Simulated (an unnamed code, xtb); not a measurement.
PBE against CAM-B3LYP for C2H3, multiplicity 2. Each level is taken at its own relaxed geometries (xtb for GFN2-xTB; the unnamed code for the rest; where no basis is named, def2-TZVP; DFT functionals carry a dispersion term only where D3 is named; B3LYP without a tag has the VWN-RPA local term).

The structure compared is the lowest at CAM-B3LYP among those that both levels reach and that pass the checks made (modes over 15 cm⁻¹, clear bonding, no singlet with degenerate open orbitals and, where defined, T1 under 0.022 for singlets or 0.03 for open shells and <S²> within 0.1 of the pure value). Its geometry at PBE:

```xyz
5

C      0.7846    -0.2542     0.2686
C     -0.4744     0.0110     0.0315
H      1.7626    -0.0205    -0.1444
H     -0.7883     0.6517    -0.8078
H     -1.2843    -0.3880     0.6522
```
Charge 0, spin multiplicity 2.

```json
[
 {"quantity": "mean C–C bond (Å)", "GFN2-xTB": "1.288", "BLYP/6-31G*": "1.318", "B3LYP/6-31G*": "1.310", "PBE": "1.308", "CAM-B3LYP": "___"},
 {"quantity": "mean C–H bond (Å)", "GFN2-xTB": "1.080", "BLYP/6-31G*": "1.098", "B3LYP/6-31G*": "1.090", "PBE": "1.095", "CAM-B3LYP": "___"},
 {"quantity": "highest mode (cm⁻¹)", "GFN2-xTB": "3190", "BLYP/6-31G*": "3167", "B3LYP/6-31G*": "3256", "PBE": "3178", "CAM-B3LYP": "___"},
 {"quantity": "harmonic zero-point energy (kcal/mol)", "GFN2-xTB": "22.08", "BLYP/6-31G*": "22.28", "B3LYP/6-31G*": "23.04", "PBE": "22.20", "CAM-B3LYP": "___"}
]
```

Task: Estimate the withheld CAM-B3LYP values from the levels shown.

Result: 
- mean C–C bond (Å), CAM-B3LYP: 1.297
- mean C–H bond (Å), CAM-B3LYP: 1.085
- highest mode (cm⁻¹), CAM-B3LYP: 3264
- harmonic zero-point energy (kcal/mol), CAM-B3LYP: 23.10

PBE − CAM-B3LYP: mean C–C bond (Å) +0.011; mean C–H bond (Å) +0.010; highest mode (cm⁻¹) -86; harmonic zero-point energy (kcal/mol) -0.90.

The ab initio and DFT runs are unrestricted. Only some starts were tried; other isomers or loose complexes may lie lower. Modes are matched by rank, not by symmetry. CCSD(T) was run as well and its T1 diagnostic is 0.044 or more at all its ends: a warning sign that the checks above can't see in DFT.

CAM-B3LYP is itself an approximate functional, so these are differences between two approximations. Differences are taken before rounding.
Like structures have the same bonds, angles within 12° and torsions within 30°; open shells and d-metal species must also agree within 0.045 Å and 12 % in the top mode, and such a diatomic may not be both longer by over 0.015 Å and stiffer by over 3 % at one level, to screen out the grossest mismatches of electronic state.
GFN2-xTB: This xTB method has no spin polarisation; the multiplicity only sets the occupations.
Bonds are judged by distance (1.2 times the sum of covalent radii, 1.32 for bridging hydrogen, 1.5 where pieces are held stiffly; atoms across a flat four-ring of two O, N, S or halogen bridges, and doubly bridged s-block atoms, are not joined).
